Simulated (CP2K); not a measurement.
# CH4B (SMILES [BH]C): PM3

Aim: the energy change on altering one bond length of CH4B at PM3, from 2 runs. 

The calculation is run with CP2K 2026.2.

1 further run of the same task is left out (set aside as unsound or not needed).

### 1 The structure to begin with

CH4B has 6 atoms, charge 0, and is taken as a doublet. SMILES: `[BH]C`. Geometry: relaxed at GFN2-xTB.

Bond lengths: B1–C2 1.553 Å, B1–H3 1.166 Å, C2–H4 1.090 Å, C2–H5 1.093 Å, C2–H6 1.093 Å. Angles: B1–C2–H4 116.5°, B1–C2–H5 109.3°, B1–C2–H6 110.2°, C2–B1–H3 125.0°, H4–C2–H5 107.0°, H4–C2–H6 107.1°, H5–C2–H6 106.1°.

### 2 A single-point energy at PM3

File molecule.xyz:

```xyz
6

B      0.276430    -1.090010     0.198190
C     -0.277840     0.302350    -0.208390
H      1.183960    -1.267670     0.908810
H     -1.157590     0.307270    -0.852640
H      0.502750     0.863630    -0.728740
H     -0.527710     0.884430     0.682780
```

File gas.inp:

```
&GLOBAL
  PROJECT gas
  RUN_TYPE ENERGY
  PRINT_LEVEL MEDIUM
&END

&FORCE_EVAL
  METHOD QUICKSTEP
  &DFT
    MULTIPLICITY 2
    SPIN_POLARIZED T
    ! Quickstep
    &QS
      METHOD PM3
      EPS_DEFAULT 1.0E-10
      &SE
        &COULOMB
          CUTOFF [angstrom] 50
          RC_RANGE [angstrom] 0
        &END
        &EXCHANGE
          CUTOFF [angstrom] 50
          RC_RANGE [angstrom] 0
        &END
      &END
    &END
    ! isolated system
    &POISSON
      PERIODIC NONE
      POISSON_SOLVER ANALYTIC
    &END
    ! self-consistent field
    &SCF
      SCF_GUESS ATOMIC
      EPS_SCF 1.0E-06
      MAX_SCF 30
      &OT
        MINIMIZER CG
        PRECONDITIONER FULL_ALL
      &END
      &OUTER_SCF
        EPS_SCF 1.0E-06
        MAX_SCF 5
      &END
    &END
    ! extra output
    &PRINT
      &MOMENTS
        PERIODIC F
        REFERENCE COM
        MAX_MOMENT 1
      &END
      &MO_CUBES
        NLUMO 5
        NHOMO -1
        WRITE_CUBE F
      &END
      &HIRSHFELD OFF
      &END
    &END
  &END
  &SUBSYS
    &CELL
      ABC 18.3 18.2 17.8
      PERIODIC NONE
    &END
    &TOPOLOGY
      COORD_FILE_NAME molecule.xyz
      COORD_FILE_FORMAT XYZ
      &CENTER_COORDINATES
      &END
    &END
  &END
&END
```

Started as:

```bash
$ OMP_NUM_THREADS=1 cp2k.psmp -i gas.inp -o gas.out
```

Standard output:

```text
CP2K| version string:                                       CP2K version 2026.2
[...]
 GLOBAL| Method name                                                        CP2K
[...]
 GLOBAL| Run type                                                         ENERGY
[...]
                             - Atoms:                                          6
[...]
                             - Spherical basis functions:                     12
[...]
 Number of electrons:                                                          6
[...]
     1 OT CG       0.15E+00    0.0     0.15480416        -6.8802123252 -6.88E+00
[...]
     8 OT CG       0.11E+01    0.0     0.00000026        -8.6723377213 -8.13E-11
  *** SCF run converged in     8 steps ***
  Core-core repulsion energy [eV]:                            340.38412852664891
  Core Hamiltonian energy [eV]:                              -338.75356156449755
  Two-electron integral energy [eV]:                         -475.23375525922046
  Electronic energy [eV]:                                    -576.37043919410769
  Total energy [eV]:                                         -235.98631066745889
  Atomic reference energy [eV]:                               237.96545918568540
  Heat of formation [kcal/mol]:                                45.64025268706319
[...]
 SE_DIPOLE| Moment [Debye]          0.29563834      -0.07725394       0.24767626
 SE_DIPOLE| Derivative [a.u.]       0.00000000       0.00000000       0.00000000
 *** WARNING in qs_scf_post_se.F:140 :: Printing of MO cube files not ***
 *** implemented for Semi-Empirical method.                           ***
 ENERGY| Total FORCE_EVAL ( QS ) energy [hartree]             -8.672337721280591
[...]
```

It took 1.4 s on 1 thread of Arm Neoverse N1, shared host; peak memory 0.14 GiB.

### 3 The distorted shape at the same level

File molecule.xyz:

```xyz
6

B      0.526295    -1.672079    -0.692964
C     -0.027975    -0.279719    -1.099544
H      1.433825    -1.849739     0.017656
H     -0.907725    -0.274799    -1.743794
H      0.752615     0.281561    -1.619894
H     -0.527710     0.884430     0.682780
```

File qs.inp:

```
&GLOBAL
  PROJECT qs
  RUN_TYPE ENERGY
  PRINT_LEVEL MEDIUM
&END

&FORCE_EVAL
  METHOD Quickstep
  &DFT
    MULTIPLICITY 2
    LSD T
    ! Quickstep
    &QS
      METHOD PM3
      EPS_DEFAULT 1.0E-10
      &SE
        &COULOMB
          CUTOFF [angstrom] 50
          RC_RANGE [angstrom] 0
        &END
        &EXCHANGE
          CUTOFF [angstrom] 50
          RC_RANGE [angstrom] 0
        &END
      &END
    &END
    ! no periodic images
    &POISSON
      PERIODIC NONE
      POISSON_SOLVER ANALYTIC
    &END
    ! self-consistent field
    &SCF
      SCF_GUESS ATOMIC
      EPS_SCF 1.0E-06
      MAX_SCF 30
      &OT
        MINIMIZER CG
        PRECONDITIONER FULL_ALL
      &END
      &OUTER_SCF
        EPS_SCF 1.0E-06
        MAX_SCF 5
      &END
    &END
    ! extra output
    &PRINT
      &MOMENTS
        PERIODIC F
        REFERENCE COM
        MAX_MOMENT 1
      &END
      &MO_CUBES
        NLUMO 5
        NHOMO -1
        WRITE_CUBE F
      &END
      &HIRSHFELD OFF
      &END
    &END
  &END
  ! structure
  &SUBSYS
    ! vacuum box
    &CELL
      ABC 18.3 18.7 18.4
      PERIODIC NONE
    &END
    &TOPOLOGY
      COORD_FILE_NAME molecule.xyz
      COORD_FILE_FORMAT XYZ
      &CENTER_COORDINATES
      &END
    &END
  &END
&END
```

Started as:

```bash
$ OMP_NUM_THREADS=1 cp2k.psmp -i qs.inp -o qs.out
```

Standard output:

```text
CP2K| version string:                                       CP2K version 2026.2
[...]
 GLOBAL| Method name                                                        CP2K
[...]
 GLOBAL| Run type                                                         ENERGY
[...]
                             - Atoms:                                          6
[...]
                             - Spherical basis functions:                     12
[...]
 Number of electrons:                                                          6
[...]
     1 OT CG       0.15E+00    0.0     0.14610149        -6.8484443345 -6.85E+00
[...]
     8 OT CG       0.10E+01    0.0     0.00000029        -8.5334129255 -9.47E-11
  *** SCF run converged in     8 steps ***
  Core-core repulsion energy [eV]:                            314.18336306332588
  Core Hamiltonian energy [eV]:                              -330.78840426867453
  Two-electron integral energy [eV]:                         -431.20186703138006
  Electronic energy [eV]:                                    -546.38933778436456
  Total energy [eV]:                                         -232.20597472103867
  Atomic reference energy [eV]:                               237.96545918568540
  Heat of formation [kcal/mol]:                               132.81687750712152
[...]
 SE_DIPOLE| Moment [Debye]          0.29613693       0.83606383       0.51864672
 SE_DIPOLE| Derivative [a.u.]       0.00000000       0.00000000       0.00000000
 *** WARNING in qs_scf_post_se.F:140 :: Printing of MO cube files not ***
 *** implemented for Semi-Empirical method.                           ***
 ENERGY| Total FORCE_EVAL ( QS ) energy [hartree]             -8.533412925454400
[...]
```

Run time: 1.4 s. Hardware: 1 thread of Arm Neoverse N1, shared host; peak memory 0.14 GiB.

### 4 Outcome

Level: PM3.

| quantity | value |
| --- | --- |
| first shape: total energy | -8.67234 Eh |
| first shape: dipole moment | 0.39 D |
| first shape: heat of formation | 45.6 kcal/mol |
| distorted shape: total energy | -8.53341 Eh |
| distorted shape: dipole moment | 1.03 D |
| distorted shape: heat of formation | 132.8 kcal/mol |
| energy change with the C2–H6 bond stretched from 1.093 to 2.187 Å | 3.780 eV |

With the C2–H6 bond stretched from 1.093 to 2.187 Å the energy rises by 3.78 eV (365 kJ/mol). The first shape isn't relaxed at this level, so the change isn't measured from a minimum.
